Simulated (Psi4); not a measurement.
**C2H5P (vinyl phosphine) at wB97M-V/aug-cc-pVDZ**

What is the vertical singlet–triplet gap of C2H5P (vinyl phosphine) at wB97M-V/aug-cc-pVDZ? 

Program for the calculation: Psi4 1.11.

3 further runs of the same task are left out: 3 that didn't finish.

**1. Starting point**

C2H5P: 8 atoms, total charge 0, spin state singlet. SMILES: `C=CP`. The shape is that of a GFN2-xTB optimisation. This is one conformer, not always the lowest.

Bond lengths: C1–C2 1.323 Å, C2–P3 1.817 Å, C1–H4 1.079 Å, C1–H5 1.078 Å, C2–H6 1.084 Å, P3–H7 1.394 Å, P3–H8 1.395 Å. Angles: C1–C2–P3 125.2°, C1–C2–H6 120.7°, P3–C2–H6 113.9°, C2–C1–H4 121.8°, C2–C1–H5 121.9°, C2–P3–H7 96.1°, C2–P3–H8 95.1°, H4–C1–H5 116.3°, H7–P3–H8 92.8°.

**2. The energy at wB97M-V/aug-cc-pVDZ**

calc.py reads:

```python
import psi4

psi4.set_memory('1600 MB')
psi4.set_num_threads(1)
psi4.set_output_file('run.log', False)

molecule = psi4.geometry("""
0 1
C     -0.86339697     1.46786366    -1.59742329
C     -0.55548499     0.64543596     0.74385289
P      2.05473701    -1.30128431     1.83299655
H      0.41080756     0.93917499    -3.09805480
H     -2.40184190     2.70089106    -2.11148549
H     -1.82524867     1.24001939     2.23666094
H      2.63295541    -2.33630620    -0.51852195
H      0.54747256    -3.35579455     2.51197514
units bohr
symmetry c1
""")

options = {'basis': 'aug-cc-pVDZ', 'puream': True, 'e_convergence': 1e-09, 'd_convergence': 1e-08, 'scf_type': 'pk', 'dft_radial_points': 99, 'dft_spherical_points': 590}
psi4.set_options(options)

e_tot, wfn = psi4.energy('wb97m-v', return_wfn=True)
print(f'wb97m-v energy: {e_tot:.10f} Eh')
```

Launch:

```console
python calc.py
```

run.log:

```text
[...]
  Running in c1 symmetry.
[...]
  Nuclear repulsion =   96.947607754211873
[...]
  Multiplicity = 1
[...]
  Nalpha       = 16
  Nbeta        = 16
[...]
    Number of basis functions: 118
[...]
   @RKS iter   1:  -420.27472297665446   -3.73795e-01   4.74657e-03 ADIIS/DIIS
[...]
   @RKS iter  12:  -420.46594188286468   -8.41283e-12   3.93085e-09 DIIS
[...]
    Orbital Energies [Eh]
    ---------------------
    Doubly Occupied:
       1A    -77.389335     2A    -10.371978     3A    -10.361316
       4A     -6.729131     5A     -4.841756     6A     -4.841434
       7A     -4.837419     8A     -0.907121     9A     -0.772168
      10A     -0.671837    11A     -0.572241    12A     -0.525249
      13A     -0.474349    14A     -0.443938    15A     -0.404458
      16A     -0.335124
[...]
  @RKS Final Energy:  -420.46594188286468
   => Energetics <=
    Nuclear Repulsion Energy =             96.9476077542118730
    One-Electron Energy =                -769.3378692046870810
    Two-Electron Energy =                 278.3099310377572237
    DFT Exchange-Correlation Energy =     -26.5146126851348853
    Empirical Dispersion Energy =           0.0000000000000000
    VV10 Nonlocal Energy =                  0.1290012149882029
    Total Energy =                       -420.4659418828646835
[...]
 Multipole Moments:
 ------------------------------------------------------------------------------------
     Multipole            Electronic (a.u.)      Nuclear  (a.u.)        Total (a.u.)
 ------------------------------------------------------------------------------------
 L = 1.  Multiply by 2.5417464519 to convert [e a0] to [Debye]
 Dipole X            :          2.5598689           -2.8431040           -0.2832352
 Dipole Y            :         -0.7879137            0.7544160           -0.0334977
 Dipole Z            :          2.6957648           -2.8912782           -0.1955134
 Magnitude           :                                                    0.3457886
[...]
```

Standard output:

```text
wb97m-v energy: -420.4659418829 Eh
```

Wall time 2.2 min (1 thread of Intel Xeon 6975P-C (Granite Rapids), shared host); peak memory 0.99 GiB.

**3. The triplet**

c2h5p_ase.py reads:

```python
import numpy as np
from ase.calculators.psi4 import Psi4
from ase import Atoms

mol = Atoms(['C', 'C', 'P', 'H', 'H', 'H', 'H', 'H'], positions=[
    [-0.456890, 0.776760, -0.845320],
    [-0.293950, 0.341550, 0.393630],
    [1.087320, -0.688610, 0.969980],
    [0.217390, 0.496990, -1.639420],
    [-1.271000, 1.429250, -1.117350],
    [-0.965880, 0.656190, 1.183590],
    [1.393300, -1.236320, -0.274390],
    [0.289710, -1.775810, 1.329280],
])
calc = Psi4(atoms=mol, method='wb97m-v', basis='aug-cc-pVDZ', memory='1600MB', num_threads=1, charge=0, multiplicity=3, label='c2h5p', reference='uks')
calc.psi4.set_options({'puream': True, 'e_convergence': 1e-09, 'd_convergence': 1e-08, 'scf_type': 'pk', 'dft_radial_points': 99, 'dft_spherical_points': 590, 'maxiter': 200})
mol.calc = calc

print(f'energy: {mol.get_potential_energy():.6f} eV')
```

Launch:

```console
python c2h5p_ase.py
```

c2h5p.dat:

```text
[...]
  Running in c1 symmetry.
[...]
  Nuclear repulsion =   96.947607697767722
[...]
  Multiplicity = 3
[...]
  Nalpha       = 17
  Nbeta        = 15
[...]
    Number of basis functions: 118
[...]
   @UKS iter   1:  -419.89051276297374    1.04150e-02   6.60581e-03 DIIS/ADIIS
[...]
   @UKS iter  18:  -420.30606668802744   -1.46088e-11   5.47147e-09 DIIS
[...]
   @S^2 Observed:                2.007377620E+00
[...]
    Orbital Energies [Eh]
    ---------------------
    Alpha Occupied:
       1A    -77.405106     2A    -10.366740     3A    -10.365155
       4A     -6.743270     5A     -4.855682     6A     -4.855063
       7A     -4.853048     8A     -0.933361     9A     -0.784570
      10A     -0.682968    11A     -0.584739    12A     -0.536522
      13A     -0.490991    14A     -0.461240    15A     -0.433600
      16A     -0.370040    17A     -0.193109
    Alpha Virtual:
      18A      0.014946    19A      0.029154    20A      0.031938
      21A      0.046753    22A      0.055070    23A      0.069345
      24A      0.072319    25A      0.083366    26A      0.103903
[...]
  @UKS Final Energy:  -420.30606668802744
   => Energetics <=
    Nuclear Repulsion Energy =             96.9476076977677224
    One-Electron Energy =                -768.9465795403493757
    Two-Electron Energy =                 278.0945873815376785
    DFT Exchange-Correlation Energy =     -26.5306737482164934
    Empirical Dispersion Energy =           0.0000000000000000
    VV10 Nonlocal Energy =                  0.1289915212330421
    Total Energy =                       -420.3060666880274425
[...]
 Multipole Moments:
 ------------------------------------------------------------------------------------
     Multipole            Electronic (a.u.)      Nuclear  (a.u.)        Total (a.u.)
 ------------------------------------------------------------------------------------
 L = 1.  Multiply by 2.5417464519 to convert [e a0] to [Debye]
 Dipole X            :          2.7201591           -2.8431040           -0.1229450
 Dipole Y            :         -0.8829847            0.7544160           -0.1285687
 Dipole Z            :          2.9096298           -2.8912782            0.0183516
 Magnitude           :                                                    0.1788355
[...]
```

The script printed:

```text
energy: -11437.110629 eV
```

Run time: 3.7 min. Hardware: 1 thread of Intel Xeon 6975P-C (Granite Rapids), shared host; peak memory 1 GiB.

**4. Results**

Level: wB97M-V/aug-cc-pVDZ.

```
                                        quantity          value
                           singlet: total energy  -420.46594 Eh
                          singlet: dipole moment         0.88 D
                            singlet: HOMO energy       -9.12 eV
                            singlet: LUMO energy        0.42 eV
                          singlet: HOMO–LUMO gap        9.54 eV
                           triplet: total energy  -420.30607 Eh
                          triplet: dipole moment         0.45 D
     triplet: HOMO energy (highest over α and β)       -5.25 eV
      triplet: LUMO energy (lowest over α and β)       -2.35 eV
                                   triplet: ⟨S²⟩          2.007
vertical energy of the triplet above the singlet       4.350 eV
```

**Reading.** At this shape the triplet lies 4.35 eV (100 kcal/mol) above the singlet.
